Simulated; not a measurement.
Input (CCSD(T)/STO-3G):

Input:
```yaml
crystal:
  periodic: [false, false, false]
  atoms:
    - {symbol: C, position_ang: [-0.15695778, 0.14380206, -0.00182283]}
    - {symbol: O, position_ang: [0.16307591, 1.35350479, 0.03373055]}
    - {symbol: O, position_ang: [-1.29844570, -0.37101053, -0.03666319]}
    - {symbol: C, position_ang: [1.02325564, -0.88112702, 0.00259799]}
    - {symbol: H, position_ang: [1.99411815, -0.38119220, -0.01032534]}
    - {symbol: H, position_ang: [0.95217891, -1.51222557, 0.89410494]}
    - {symbol: H, position_ang: [0.93887411, -1.54258662, -0.86496950]}
basis:
  gaussian:
    orbitals: STO-3G
total_charge: -1
magnetization: {spin_polarized: false}
correlation: {method: ccsd_t, electrons: outside_noble_gas}
```

Output:

```
Functional definition: HF
integrals: 0.00 GiB planned
329 factors; integrals over basis functions are off by at most 3.6e-5 eV
mean field: 0.06 GiB planned
mean field evaluation 1: about -6091.1475 eV, gradient 4.1e1 eV
mean field evaluation 2: about -6091.3148 eV, gradient 4.2e1 eV
mean field evaluation 4: about -6096.5582 eV, gradient 1.9e0 eV
mean field evaluation 8: about -6096.5741 eV, gradient 6.8e-2 eV
mean field evaluation 16: about -6096.3686 eV, gradient 2.6e-1 eV
mean field -6096.57408991 eV, -224.0449653978 hartree, gradient 3.0e-6 eV, S^2 0.000000; 0 other end points of the search recorded, 0 dependent functions left out; unrestricted orbitals would lower it
4 core orbitals not correlated
reference -6096.57408991 eV, -224.0449653978 hartree; 12, 12 occupied and 7, 7 virtual orbitals, 329 factors
second order -5.41436863 eV of doubles, -0.00000000 eV of singles
coupled cluster: 0.05 GiB planned
cycle   1  -5.73772610 eV  change   -3.2e-1 eV  update   1.1e-1
cycle   2  -6.10920935 eV  change   -3.7e-1 eV  update   3.2e-2
cycle   3  -6.20972442 eV  change   -1.0e-1 eV  update   1.6e-2
cycle   4  -6.21613159 eV  change   -6.4e-3 eV  update   3.3e-3
cycle   5  -6.21506950 eV  change    1.1e-3 eV  update   1.1e-3
cycle   6  -6.21406450 eV  change    1.0e-3 eV  update   3.9e-4
cycle   7  -6.21399218 eV  change    7.2e-5 eV  update   1.2e-4
cycle   8  -6.21403916 eV  change   -4.7e-5 eV  update   4.3e-5
cycle   9  -6.21404142 eV  change   -2.3e-6 eV  update   8.1e-6
coupled cluster: 0.05 GiB planned
perturbative correction -0.33542177 eV, -0.0123265226 hartree
Total energy: -6103.12355310 eV, -224.2856537306 hartree
```

It need not be the lowest isomer of its formula. Whether it binds its extra electron was not tested at this geometry.
